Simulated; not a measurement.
SiMo₃ (A15 (Cr3Si type), Pm-3n), DFT-r²SCAN with PAW potentials, all energies at zero smearing, with the estimated change up to a 700 eV cutoff added, with one set of potentials and settings (totals compare only within such a set). Cell of 8 atoms (2 Si, 6 Mo): -31086.550 eV.

```csv
element,reference phase,E (eV/atom)
Si,"Fd-3m, 2 atoms in the cell",-639.0665
Mo,"Im-3m, 1 atoms in the cell",-4967.6249
```

Formation energy per atom, worked out: (-31086.550 − 2×(-639.0665) − 6×(-4967.6249))/8 = -0.333 eV/atom (-32 kJ per mol of atoms), at 0 K, without zero-point energy or fitted corrections.

Measured, for comparison: ΔH_f (eV/atom) -0.32 [room temperature; 298 K; as given in CRC Handbook of Chemistry and Physics, Standard Thermodynamic Properties of Chemical Substances] against -0.33. The calculation is for a static lattice.

The r²SCAN relaxation kept the symmetry of its start. No spin polarisation was allowed. The references are the lowest solids computed at this level, not always the standard phases.

Potentials: the earlier of the program's two PAW sets. The files were generated under PBE; for other functionals the program regenerates the frozen cores, and for LDA and PBEsol the local potential too.
